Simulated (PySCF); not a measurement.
`F/C=C/C1CC1`. Level of theory: PBE0-D3(BJ)/def2-SVP geometry optimisation, gas phase (PySCF).

```
atom  x, y, z in Å
F1     3.0034    1.0268    0.3667
C2     1.6980    0.7543    0.3351
C3     1.2206   -0.3443   -0.2447
C4    -0.2088   -0.7287   -0.3400
C5    -1.2841    0.2844   -0.6542
C6    -1.2177   -0.3268    0.7060
H7     1.1013    1.5267    0.8313
H8     1.9539   -1.0188   -0.6969
H9    -0.3590   -1.7185   -0.7790
H10   -0.9573    1.3214   -0.7739
H11   -2.0955   -0.0124   -1.3244
H12   -1.9804   -1.0571    0.9890
H13   -0.8563    0.2854    1.5372
```

Task: Give the dihedral angles C3–C4–C5–H11, C3–C4–C6–C5, C2–C3–C4–H9.

Result: C3–C4–C5–H11 140° (anticlinal); C3–C4–C6–C5 110° (anticlinal); C2–C3–C4–H9 -175° (antiperiplanar). Dihedral signs follow IUPAC: positive where, seen along the central bond, the front bond turns clockwise onto the rear one.

Task: What is the longest distance between nuclei?

Result: F1···H11, 5.47 Å; the next longest distance is 5.44 Å.

Task: Where is the centre of mass (commonest isotopes), and what is the radius of gyration?

Result: Mass 86.053 u; centre at (0.655, 0.168, 0.051) Å; Rg = √(Σ m r²/M) = 1.894 Å. As Ia + Ib + Ic = 2 Σ m r², the three principal moments sum to 617.1 u·Å².

Task: What is the repulsion energy of the bare nuclei, Σ ZA·ZB/RAB?

Result: 220.99 Eh over 78 pairs, with full nuclear charges and distances in bohr; the largest single term is 21.42 Eh (F1 with C2).

Task: What are the angles C3–C2–H7, C6–C4–H9, C6–C5–H10, C4–C5–H10, C5–C6–H13, C4–C6–H12?

Result: From the scalar product of the two bond vectors; for C3–C2–H7 it is -0.8514 Å² over 1.3308 × 1.0949 Å², cos θ = -0.5843. C3–C2–H7 125.8°; C6–C4–H9 115.3°; C6–C5–H10 118.3°; C4–C5–H10 116.5°; C5–C6–H13 118.6°; C4–C6–H12 117.9°.

Task: Write the matrix of distances between heavy atoms (Å, lower triangle).

Result: 
```
F1    0.000
C2    1.334  0.000
C3    2.331  1.331  0.000
C4    3.728  2.508  1.483  0.000
C5    4.469  3.177  2.615  1.510  0.000
C6    4.446  3.132  2.617  1.508  1.493  0.000
```

Stationary, but not proved a minimum. One conformer, not necessarily the lowest.

The run took 48 s of wall time on one thread of an Arm Neoverse V1, no GPU, shared host with 32 logical CPUs at a one-minute load of 30, and the process peaked at 0.52 GiB of memory. These figures are those of the optimisation.
